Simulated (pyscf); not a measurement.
Optimised with ωB97X-D3(BJ)/def2-SVP in PySCF.

Q: What is the homolytic dissociation enthalpy (298 K, ωB97M-D3(BJ)/def2-TZVP) of the C–O bond of `[CH3][CH2][CH2][O][C]([CH3])=[O]`, to H₃C–CH₂–CH₂–O• + H₃C–C•=O?

A: C–O to H₃C–CH₂–CH₂–O• + H₃C–C•=O: 4.21 eV. The 7 functionals that were run give +4.00 (B3LYP-D3(BJ)) to +4.37 eV (M06-2X). The radicals are drawn with the spin at the cut bond; how far it spreads was not checked. H₃C–CH₂–CH₂–O–C(CH₃)=O lies 0.40 eV over its isomer H₃C–C(CH₃)(CH₃)–C(=O)–OH (electronic energy, ωB97M-D3(BJ)/def2-TZVP). H₃C–CH₂–CH₂–O• lies 0.34 eV over its isomer H₃C–CH₂–CH•–OH (electronic energy, ωB97M-D3(BJ)/def2-TZVP). Other isomers of H₃C–C•=O were not searched in full and may lie lower.
